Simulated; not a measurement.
# Fluorite CaF₂: smallest direct gap on the k points sampled by level of theory

No measured value is used here.

| level (code) | value (eV) |
|---|---|
| LDA | … |
| BLYP | … |
| PBE | 7.55 |
| PBEsol | 7.37 |
| RPBE | … |
| r²SCAN | 8.21 |
| B3LYP (VWN-RPA form) | 9.89 |
| PBE0 | 10.40 |
| r²SCANh | 9.23 |
| Hartree–Fock | 19.26 |
| G0W0@PBE | … |
| G0W0@r²SCAN | 11.68 ± 0.007 |

Task: Complete the blanks.

Result: 
- LDA, value (eV): 7.18
- BLYP, value (eV): 7.65
- RPBE, value (eV): 7.89
- G0W0@PBE, value (eV): 11.30 ± 0.003

Computed values are for a static lattice.  A ± on a computed value is a rough bar: the spread of its extrapolation, a floor set from checks against published values, or a statistical error. Values are at the measured cell. Cutoffs and k meshes differ between the levels. The program's density-functional and Hartree–Fock values are scalar-relativistic unless marked +SOC, with PAW data made under PBE.
